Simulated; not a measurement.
`C/C(O)=C/Cl` + H₂O → `OC(O)=CCl` + CH₄ at 400 K and 1 bar (formal hydrolysis of a C–C bond).

Program: an electronic-structure code. Geometries: PBE0-D4/def2-TZVP. ΔE: electronic, gas phase. CCSD(T)/CBS is the MP2 limit (def2-TZVPP, def2-QZVPP) plus CCSD(T) − MP2 in def2-TZVPP, frozen cores. This one scheme is used for every species. One conformer a species, not always the lowest.

```
      species  CCSD(T)/CBS energy (Eh)  H − E (kJ/mol)  S (J/(mol·K))
`C/C(O)=C/Cl`               -652.10222           228.4          345.9
          H₂O                -76.37941            69.8          198.6
  `OC(O)=CCl`               -688.00768           165.1          342.2
          CH₄                -40.46206           131.3          197.2
```

H − E and S are ideal-gas, rigid-rotor, harmonic terms from PBE0-D4/def2-TZVP, for one conformer and one mirror image of each species. 1 Eh = 2625.50 kJ/mol, R = 8.31446 J/(mol·K).

By hand: ΔE, ΔH, ΔS and ΔG.

ΔE = (-688.00768) + (-40.46206) − (-652.10222) − (-76.37941) = 0.01189 Eh = 31.2 kJ/mol. Δ(H − E) = 165.1 + 131.3 − 228.4 − 69.8 = -1.8, so ΔH = 29.4 kJ/mol. ΔS = 342.2 + 197.2 − 345.9 − 198.6 = -5.1 J/(mol·K). ΔG = 29.4 − 400 × (-5.1)/1000 = 31.4 kJ/mol.

By hand: the equilibrium constant, and the temperature at which ΔG would vanish if ΔH and ΔS stayed fixed.

log₁₀ K = −ΔG/(RT ln 10) = -4.1. ΔH and −TΔS have one sign here, so there is no such temperature.

The number of gas molecules stays the same, so ΔS is small and ΔH decides. A doubt of 5 kJ/mol in ΔE shifts log₁₀ K by 0.7 here. Other conformers and mirror images would add mixing entropy, several J/(mol·K) or more a flexible species. These are equilibria of isolated gas molecules and say nothing of rates. Largest T1 diagnostic: 0.012 (customary marks: 0.02 for closed shells, 0.045 for open ones).

ΔS is within the doubt of such terms, so its sign, and with it that verdict, could turn.

Wall-clock times of runs on species here (3 to 10 atoms): PBE0-D4/def2-TZVPP single point (4 runs), 0.2 to 3.2 s each; PBE0-D4/def2-TZVP relaxation (4 runs), 0.8 to 29 s each; CCSD(T)/def2-TZVPP single point (4 runs), 0.3 s to 2.1 min each; PBE0-D4/def2-TZVP vibrational analysis (4 runs), 0.8 s to 2.1 min each. They ran on 2 to 4 threads of Arm Neoverse V2 or Intel Xeon 6975P-C (where recorded). Some hosts were shared, and the program was a development build.
